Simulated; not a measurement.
Compare A (`C#CCCS`) with its isomer B (`C=C1SC1C`).

Isolated molecules relaxed with PBE0-D4/def2-TZVP; ΔE leaves out vibrations. CCSD(T)/CBS adds triple-zeta CCSD(T) − MP2 to the extrapolated MP2 energy (def2 sets, frozen cores). DFT in def2-TZVPP. One conformer a species, not always the lowest.

Problem. Which is lower in electronic energy at CCSD(T)/CBS, and by how much? (Estimate.)

Solution. The calculation gave: B, by 10.2 kcal/mol.

Problem. Give E(B) − E(A) in kcal/mol with r2SCAN-D4, CCSD(T)/def2-SVP, CCSD/def2-TZVPP, LDA (SPW92), PBE0-D4, B2PLYP, PBE-D4. (An estimate is asked.)

Solution. The program gave: r2SCAN-D4 -16.8, CCSD(T)/def2-SVP -11.3, CCSD/def2-TZVPP -9.0, LDA (SPW92) -19.9, PBE0-D4 -16.8, B2PLYP -11.1, PBE-D4 -18.1. None reverses the order clearly.

Problem. Does the order hold for the free energy at 298.15 K (harmonic terms from PBE0-D4)? (Best estimate.)

Solution. The calculation gave: Yes: G(B) − G(A) = -7.9 kcal/mol, for one conformer each.

Largest T1 diagnostic: 0.012.

From BLYP to BHLYP (50 % exact exchange), in def2-TZVPP and without D4, E(B) − E(A) moves by +2.4 kcal/mol. In def2-TZVPP, CCSD(T) changes the Hartree–Fock value by −5.5 kcal/mol (the triples alone add −1.4 kcal/mol) and MP2 changes it by −6.4 kcal/mol.

Wall times of runs on species here (11 atoms): PBE-D4/def2-TZVPP single point (2 runs), 2.3 to 2.7 s each; CCSD(T)/def2-SVP single point (2 runs), 4.2 to 4.4 s each; PBE0-D4/def2-TZVP relaxation (2 runs), 24 to 28 s each; PBE0-D4/def2-TZVP vibrational analysis (2 runs), 2.4 min each. They ran on 4 threads (processor not recorded). The program was a development build.
